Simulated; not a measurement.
C$_{2}$H$_{2}$Cl, charge -1, singlet, at the geometry of the source list (a gas-phase anion, which may not be bound at this level). Base run: CCSD/def2-TZVP run with an electronic-structure code.

The program was given this input:
Input:
```yaml
crystal:
  periodic: [false, false, false]
  atoms:
    - {symbol: C, position_ang: [-0.30653300, -0.14551000, 0.00000000]}
    - {symbol: C, position_ang: [0.99669000, 0.12698100, 0.00000000]}
    - {symbol: Cl, position_ang: [-0.93808800, -1.75650600, 0.00000000]}
    - {symbol: H, position_ang: [-1.07763100, 0.61543700, 0.00000000]}
    - {symbol: H, position_ang: [1.32556300, 1.15959900, 0.00000000]}
basis:
  gaussian:
    orbitals: def2-TZVP
total_charge: -1
magnetization: {spin_polarized: false}
correlation: {method: ccsd}
```

The base run was repeated with changes; each row names its change, and settings that it needs were set with it.

```tsv
change	ΔE vs base (kcal/mol)	MP2 correlation (Eh)	CC correlation without the perturbative part (Eh)	basis functions
base	0.000	-0.51274	-0.54293	111
diis_vectors = 2	0.000	-0.51274	-0.54293	111
method = rpa	?	-	-	111
method = ccsd_t	-16.52	-0.51274	-0.54293	111
method = bccd_t	-16.62	-0.51274	-0.54201	111
reference functional = pbe0	?	-	?	111
method = mp2	?	-0.51274	-	111
fitting = cc-pVTZ-JKFIT (mean field), cc-pVTZ-RIFIT (correlation)	-0.193	-0.51253	-0.54332	111
method = bccd	0.575	-0.51274	-0.54201	111
electrons = outside_noble_gas	0.000	-0.51274	-0.54293	111
```

Fill in the missing entries.


- method = rpa, ΔE vs base (kcal/mol): -32.58
- reference functional = pbe0, ΔE vs base (kcal/mol): 3.27
- reference functional = pbe0, CC correlation without the perturbative part (Eh): -0.55490
- method = mp2, ΔE vs base (kcal/mol): 18.94

A gas-phase anion may not be bound at this level; its values then depend on the basis.
